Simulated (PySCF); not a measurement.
# NSF3 (thiazyl trifluoride): levels of theory compared

Aim: a comparison of 4 runs (B3LYP/STO-3G, B3LYP/def2-SVP, B3LYP/def2-TZVP, B3LYP/def2-TZVPP) of NSF3 (thiazyl trifluoride). 

The results are computed with PySCF 2.14.0.

## (1) The molecule

NSF3: 5 atoms, total charge 0, spin state singlet. As SMILES, `N#S(F)(F)F`. The shape is that of a GFN2-xTB optimisation.

Bond lengths: N1–S2 1.414 Å, S2–F3 1.622 Å, S2–F4 1.623 Å, S2–F5 1.622 Å. Angles: N1–S2–F3 123.3°, N1–S2–F4 123.2°, N1–S2–F5 123.3°, F3–S2–F4 92.8°, F3–S2–F5 92.8°, F4–S2–F5 92.8°.

## (2) Energy and one-electron properties at B3LYP/STO-3G (run 1)

job.py

```python
import numpy
from pyscf import gto, scf, dft, lo

mol = gto.M(
    atom='''
N   -0.358080  -0.004690   1.626160
S   -0.053300  -0.000320   0.245520
F    1.060160  -0.972240  -0.423820
F   -1.148560  -0.328830  -0.906480
F    0.499780   1.306070  -0.541380
''',
    max_memory=1860,
    verbose=3,
    spin=0,
    basis='sto-3g',
)

mf = dft.RKS(mol)
mf.xc = 'b3lyp'
mf.conv_tol = 1e-10
mf.grids.level = 4
mf.kernel()
if not mf.converged:
    mf = mf.newton().run(mf.mo_coeff, mf.mo_occ)

e_final = mf.e_tot
print('E(%s) = %.9f' % ('B3LYP', e_final))
dip = mf.dip_moment()
pop, q = mf.mulliken_pop()
quad = mf.quad_moment()
occ = mf.mo_coeff[:, mf.mo_occ > 0]
iaos = lo.vec_lowdin(lo.iao.iao(mol, occ), mf.get_ovlp())
c = iaos.T @ mf.get_ovlp() @ occ
pop_iao, q_iao = scf.hf.mulliken_pop(lo.iao.reference_mol(mol), (c * mf.mo_occ[mf.mo_occ > 0]) @ c.T, numpy.eye(c.shape[0]), verbose=0)
print('IAO charges', numpy.round(q_iao, 4))
```

Started as:

```
OMP_NUM_THREADS=1 python job.py
```

Standard output:

```text
converged SCF energy = -742.564763658016
E(B3LYP) = -742.564763658
Dipole moment(X, Y, Z, Debye):  0.41241,  0.00792, -1.84952
 ** Mulliken pop  **
pop of  0 N 1s            1.99805
pop of  0 N 2s            1.92621
pop of  0 N 2px           1.32515
pop of  0 N 2py           1.34532
pop of  0 N 2pz           0.93486
pop of  1 S 1s            1.99979
pop of  1 S 2s            1.99153
pop of  1 S 3s            1.51870
pop of  1 S 2px           1.98283
pop of  1 S 2py           1.98314
pop of  1 S 2pz           1.97694
pop of  1 S 3px           1.22810
pop of  1 S 3py           1.23924
pop of  1 S 3pz           1.01011
pop of  2 F 1s            1.99956
pop of  2 F 2s            1.98273
pop of  2 F 2px           1.64527
pop of  2 F 2py           1.72028
pop of  2 F 2pz           1.83214
pop of  3 F 1s            1.99957
pop of  3 F 2s            1.98276
pop of  3 F 2px           1.66855
pop of  3 F 2py           1.91471
pop of  3 F 2pz           1.61448
pop of  4 F 1s            1.99956
pop of  4 F 2s            1.98271
pop of  4 F 2px           1.86583
pop of  4 F 2py           1.54303
pop of  4 F 2pz           1.78883
 ** Mulliken atomic charges  **
charge of    0N =     -0.52960
charge of    1S =      1.06962
charge of    2F =     -0.17999
charge of    3F =     -0.18006
charge of    4F =     -0.17997
Traceless quadrupole moment (Debye*A):

IAO charges [-0.6708  1.4349 -0.2547 -0.2548 -0.2547]
```

Wall time 3.3 s (1 thread of Intel Xeon Platinum 8488C (Sapphire Rapids), shared host); peak memory 0.24 GiB.

Atomic charges (e):

```
atom  Mulliken     IAO
  N1    -0.530  -0.671
  S2    +1.070  +1.435
  F3    -0.180  -0.255
  F4    -0.180  -0.255
  F5    -0.180  -0.255
```

## (3) The charge distribution at B3LYP/def2-SVP (run 2)

run.py

```python
import numpy
from pyscf import gto, scf, dft, lo

molecule = gto.Mole()
molecule.atom = [
    ('N', (-0.358080, -0.004690, 1.626160)),
    ('S', (-0.053300, -0.000320, 0.245520)),
    ('F', (1.060160, -0.972240, -0.423820)),
    ('F', (-1.148560, -0.328830, -0.906480)),
    ('F', (0.499780, 1.306070, -0.541380)),
]
molecule.verbose = 4
molecule.basis = 'def2-svp'
molecule.charge = 0
molecule.max_memory = 1860
molecule.build()

mf = dft.RKS(molecule, xc='b3lyp')
mf.conv_tol = 1e-10
mf.grids.level = 4
mf.kernel()
if not mf.converged:
    mf = mf.newton().run(mf.mo_coeff, mf.mo_occ)

e_tot = mf.e_tot
print(f'total energy: {e_tot:.8f} hartree')
dip = mf.dip_moment()
pop, q = mf.mulliken_pop()
quad = mf.quad_moment()
occ = mf.mo_coeff[:, mf.mo_occ > 0]
iaos = lo.vec_lowdin(lo.iao.iao(molecule, occ), mf.get_ovlp())
c = iaos.T @ mf.get_ovlp() @ occ
pop_iao, q_iao = scf.hf.mulliken_pop(lo.iao.reference_mol(molecule), (c * mf.mo_occ[mf.mo_occ > 0]) @ c.T, numpy.eye(c.shape[0]), verbose=0)
print('IAO charges', numpy.round(q_iao, 4))
```

Started as:

```
OMP_NUM_THREADS=1 python run.py
```

Standard output:

```text
PySCF version 2.14.0

[... 75 lines left out ...]
converged SCF energy = -751.912363233717
total energy: -751.91236323 hartree
Dipole moment(X, Y, Z, Debye):  0.24083,  0.00636, -1.06378
[... 83 lines left out ...]
IAO charges [-0.7326  2.0133 -0.4268 -0.4271 -0.4268]
```

It took 6.3 s on 1 thread of Intel Xeon Platinum 8488C (Sapphire Rapids), shared host; peak memory 0.38 GiB.

Atomic charges (e):

```
atom  Mulliken     IAO
  N1    -0.296  -0.733
  S2    +1.126  +2.013
  F3    -0.277  -0.427
  F4    -0.277  -0.427
  F5    -0.277  -0.427
```

Run 3 isn't shown in full; the table further down has it.

## (4) The charge distribution at B3LYP/def2-TZVPP (run 4)

job.py

```python
import numpy
from pyscf import gto, scf, dft, lo

mol = gto.Mole()
mol.atom = '''
N     -0.358080    -0.004690     1.626160
S     -0.053300    -0.000320     0.245520
F      1.060160    -0.972240    -0.423820
F     -1.148560    -0.328830    -0.906480
F      0.499780     1.306070    -0.541380
'''
mol.verbose = 3
mol.basis = 'def2-tzvpp'
mol.max_memory = 1860
mol.spin = 0
mol.build()

mf = dft.RKS(mol, xc='b3lyp')
mf.conv_tol = 1e-10
mf.grids.level = 4
mf.kernel()
if not mf.converged:
    mf = mf.newton().run(mf.mo_coeff, mf.mo_occ)

e_final = mf.e_tot
print('E = %.10f Eh' % e_final)
dip = mf.dip_moment()
pop, q = mf.mulliken_pop()
quad = mf.quad_moment()
occ = mf.mo_coeff[:, mf.mo_occ > 0]
iaos = lo.vec_lowdin(lo.iao.iao(mol, occ), mf.get_ovlp())
c = iaos.T @ mf.get_ovlp() @ occ
pop_iao, q_iao = scf.hf.mulliken_pop(lo.iao.reference_mol(mol), (c * mf.mo_occ[mf.mo_occ > 0]) @ c.T, numpy.eye(c.shape[0]), verbose=0)
print('IAO charges', numpy.round(q_iao, 4))
```

Started as:

```
OMP_NUM_THREADS=1 python job.py
```

Standard output:

```text
converged SCF energy = -752.546589233189
[... 1 line left out ...]
Dipole moment(X, Y, Z, Debye):  0.27763,  0.00667, -1.23250
[... 175 lines left out ...]
IAO charges [-0.7596  2.0933 -0.4445 -0.4448 -0.4444]
```

Run time: 20 s. Hardware: 1 thread of Intel Xeon Platinum 8488C (Sapphire Rapids), shared host; peak memory 1.3 GiB.

Atomic charges (e):

```
atom  Mulliken     IAO
  N1    -0.232  -0.760
  S2    +0.762  +2.093
  F3    -0.176  -0.445
  F4    -0.177  -0.445
  F5    -0.176  -0.444
```

## (5) All runs side by side

```
run             level  energy (Eh)  dipole moment (D)  HOMO energy (eV)  LUMO energy (eV)  wall time
  1      B3LYP/STO-3G  -742.564764               1.89             -4.49              2.64      3.3 s
  2    B3LYP/def2-SVP  -751.912363               1.09             -9.71             -2.61      6.3 s
  3   B3LYP/def2-TZVP  -752.546270               1.27             -9.90             -2.92       19 s
  4  B3LYP/def2-TZVPP  -752.546589               1.26             -9.91             -2.92       20 s
```

Convergence of the total energy of singlet NSF3 with the basis set, against the last point:

```
 basis set  from the last (mEh)  wall time
    STO-3G            +9981.826      3.3 s
  def2-SVP             +634.226      6.3 s
 def2-TZVP               +0.319       19 s
def2-TZVPP               +0.000       20 s
```

Convergence of the dipole moment of singlet NSF3 with the basis set, against the last point:

```
 basis set  from the last (D)  wall time
    STO-3G            +0.6316      3.3 s
  def2-SVP            -0.1727      6.3 s
 def2-TZVP            +0.0062       19 s
def2-TZVPP            +0.0000       20 s
```

## (6) Summary of results

| quantity | value |
| --- | --- |
| run 4: total energy | -752.54659 Eh |
| run 4: dipole moment | 1.26 D |
| run 4: HOMO energy | -9.91 eV |
| run 4: LUMO energy | -2.92 eV |
| run 4: HOMO–LUMO gap | 6.99 eV |

What this shows: The dipole moment (its size) runs from 1.09 D (B3LYP/def2-SVP) to 1.89 D (B3LYP/STO-3G). The HOMO–LUMO gap runs from 6.98 eV (B3LYP/def2-TZVP) to 7.13 eV (B3LYP/STO-3G). In run 1 the basis is minimal, so the values are rough. All runs together took 49 s, the longest 20 s.
